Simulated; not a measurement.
**Al2ClH3: rigid scan of one bond length in Python**

Aim: a rigid scan of one bond length, for Al2ClH3, run from a script. SMILES: [AlH2][AlH][Cl].

Computed with the Python package of the program. Level of theory: MP2/cc-pVDZ.

## (1) The structure

Bond lengths: Al1–Al2 2.433 Å, Al2–Cl3 2.197 Å, Al1–H4 1.567 Å, Al1–H5 1.651 Å, Al2–H6 1.582 Å. Angles: Al1–Al2–Cl3 120.2°, Al1–Al2–H6 119.3°, Cl3–Al2–H6 120.5°, Al2–Al1–H4 121.9°, Al2–Al1–H5 120.4°, H4–Al1–H5 117.7°.

Input file al2clh3.xyz:

```xyz
6

Al   -0.82720    0.19240   -0.92550
Al    0.80790   -0.38580    0.78120
Cl    1.30520    1.05290    2.36600
H    -1.18290   -0.78710   -2.09570
H    -1.57460    1.66420   -0.90230
H     1.51370   -1.80070    0.73010
```

## (2) The script

File scan_al2clh3.py:

```python
"""Stretching a bond of Al2ClH3, the rest held rigid."""

import warnings

import dft as az
import numpy as np

warnings.simplefilter("ignore", az.DeckWarning)

system = az.Crystal.molecule_from_extxyz("al2clh3.xyz")

symbols = [site.symbol for site in system.cartesian_sites]
start = np.array([site.position_ang for site in system.cartesian_sites])
axis = (start[1] - start[0]) / np.linalg.norm(start[1] - start[0])
moving = [1, 2, 5]
lengths, energies = [2.07, 2.24, 2.43, 2.68, 3.04, 3.65, 4.38, 5.35], []
for length in lengths:
    xyz = start.copy()
    xyz[moving] += (length - np.linalg.norm(start[1] - start[0])) * axis
    point = az.Crystal.molecule()
    for symbol, place in zip(symbols, xyz):
        point = point.atom(symbol, place.tolist())
    base = point.calculation()
    base = base.basis(gaussian="cc-pVDZ").correlation("mp2")
    summary = base.run(threads=1, backend="cpu").report
    energies.append(summary["free_energy_ev"])
    print(f"r = {length:6.3f} A  E = {energies[-1]:.5f} eV  <S^2> = {abs(summary['mean_field']['state']['spin_squared']):.3f}")

print("energy above the lowest point (eV):", [round(e - min(energies), 3) for e in energies])
```

## (3) The input behind the calls

The engine receives this input (first run):

```yaml
crystal:
  periodic: [false, false, false]
  atoms:
    - { symbol: Al, position_ang: [-0.8272, 0.1924, -0.9255] }
    - { symbol: Al, position_ang: [0.5638041453158077, -0.29948343026212465, 0.5264153414534212] }
    - { symbol: Cl, position_ang: [1.0611041453158077, 1.1392165697378753, 2.111215341453421] }
    - { symbol: H, position_ang: [-1.1829, -0.7871, -2.0957] }
    - { symbol: H, position_ang: [-1.5746, 1.6642, -0.9023] }
    - { symbol: H, position_ang: [1.2696041453158078, -1.7143834302621246, 0.4753153414534212] }
basis:
  gaussian:
    orbitals: cc-pVDZ
correlation:
  method: mp2
```

## (4) Running it

The run is started by

```
> python scan_al2clh3.py
```

What it wrote:

```text
r =  2.070 A  E = -25723.43631 eV  <S^2> = 0.000
r =  2.240 A  E = -25724.54580 eV  <S^2> = 0.000
r =  2.430 A  E = -25725.11916 eV  <S^2> = 0.000
r =  2.680 A  E = -25725.25582 eV  <S^2> = 0.000
r =  3.040 A  E = -25724.87275 eV  <S^2> = 0.000
r =  3.650 A  E = -25723.81785 eV  <S^2> = 0.000
r =  4.380 A  E = -25722.74407 eV  <S^2> = 0.000
r =  5.350 A  E = -25721.97161 eV  <S^2> = 0.000
energy above the lowest point (eV): [1.82, 0.71, 0.137, 0.0, 0.383, 1.438, 2.512, 3.284]
```

It took 5.7 s on 1 thread of Arm Neoverse V2, shared host; peak memory 0.2 GiB.

## (5) What changed from run to run

The engine's inputs for some of the other runs:

Run 3, against run 1:

```diff
@@ -5,2 +5,2 @@
-    - { symbol: Al, position_ang: [0.5638041453158077, -0.29948343026212465, 0.5264153414534212] }
-    - { symbol: Cl, position_ang: [1.0611041453158077, 1.1392165697378753, 2.111215341453421] }
+    - { symbol: Al, position_ang: [0.8057179097185571, -0.3850283746555377, 0.7789223573583643] }
+    - { symbol: Cl, position_ang: [1.303017909718557, 1.0536716253444622, 2.3637223573583643] }
@@ -9 +9 @@
-    - { symbol: H, position_ang: [1.2696041453158078, -1.7143834302621246, 0.4753153414534212] }
+    - { symbol: H, position_ang: [1.5115179097185572, -1.7999283746555377, 0.7278223573583643] }
```

Run 6, against run 1:

```diff
@@ -5,2 +5,2 @@
-    - { symbol: Al, position_ang: [0.5638041453158077, -0.29948343026212465, 0.5264153414534212] }
-    - { symbol: Cl, position_ang: [1.0611041453158077, 1.1392165697378753, 2.111215341453421] }
+    - { symbol: Al, position_ang: [1.625536777972318, -0.6749306862109927, 1.634640577925115] }
+    - { symbol: Cl, position_ang: [2.122836777972318, 0.7637693137890071, 3.219440577925115] }
@@ -9 +9 @@
-    - { symbol: H, position_ang: [1.2696041453158078, -1.7143834302621246, 0.4753153414534212] }
+    - { symbol: H, position_ang: [2.331336777972318, -2.089830686210993, 1.583540577925115] }
```

Run 7, against run 1:

```diff
@@ -5,2 +5,2 @@
-    - { symbol: Al, position_ang: [0.5638041453158077, -0.29948343026212465, 0.5264153414534212] }
-    - { symbol: Cl, position_ang: [1.0611041453158077, 1.1392165697378753, 2.111215341453421] }
+    - { symbol: Al, position_ang: [2.1160841335667815, -0.8483968234531913, 2.146668693510138] }
+    - { symbol: Cl, position_ang: [2.6133841335667816, 0.5903031765468085, 3.7314686935101378] }
@@ -9 +9 @@
-    - { symbol: H, position_ang: [1.2696041453158078, -1.7143834302621246, 0.4753153414534212] }
+    - { symbol: H, position_ang: [2.8218841335667815, -2.2632968234531914, 2.095568693510138] }
```

## (6) The runs side by side

The 8 runs, in the order started:

```tsv
run	distance (Å)	energy from run 4 (eV)	iterations in all	CPU time (s)
1	2.07	1.8195	10	0.56
2	2.24	0.7100	11	0.56
3	2.43	0.1367	11	0.55
4	2.68	0.0000	11	0.54
5	3.04	0.3831	11	0.54
6	3.65	1.4380	15	0.56
7	4.38	2.5117	22	0.9
8	5.35	3.2842	28	1
```

## (7) Outcome

```
                  quantity     value
             runs compared         8
           range of energy  3.284 eV
lowest point, distance (Å)      2.68
```

**Reading.** The curve has its lowest point inside the range, at 2.68. The ends stand 1.82 and 3.28 eV above it. The distance scanned is the script's pair 0, 1. The rest of the molecule is held rigid at a force-field or estimated start geometry, and the basis set is modest; single-reference methods fail as a bond breaks. The orbitals are restricted, so S² is zero by construction. Toward dissociation an unrestricted state can lie under the restricted one, by tenths of an eV for polar bonds under a functional and by 1 to 2 eV or more for others. S² is that of the Hartree-Fock reference.
